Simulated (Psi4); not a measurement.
C2H5O2, charge +1, triplet, at the geometry of the source list (a higher spin typed on purpose: for a closed-shell molecule this is an excited state).

Input for Psi4:
```
memory 2 GB

molecule {
1 3
C    -0.07943100    0.61048000   -0.06917100
O     0.08695300    1.81600400   -0.06917100
O    -1.31588000    0.04088400   -0.06917100
H    -1.94707700    0.78950200   -0.06917100
C     0.99434500   -0.43682800   -0.06917100
H     1.96875800    0.04778500   -0.06917100
H     0.88923000   -1.07243300    0.81257600
H     0.88923000   -1.07243300   -0.95091800
H    -1.48613000   -0.72296300    0.55336600
}

set {
  basis 6-31g*
  reference uks
}

energy('r2scan')
print_variables()
```

Predict the number of basis functions from R2SCAN/6-31G* (Psi4 1.11).

70

Estimate the total energy that R2SCAN/6-31G* returns for this input.

-229.0313 Eh

Estimate the nuclear repulsion energy that R2SCAN/6-31G* returns for this input.

129.9723 Eh

What <S^2> does R2SCAN/6-31G* give?

2.008

These values belong to the state on which the SCF converged, which isn't shown to be the lowest.
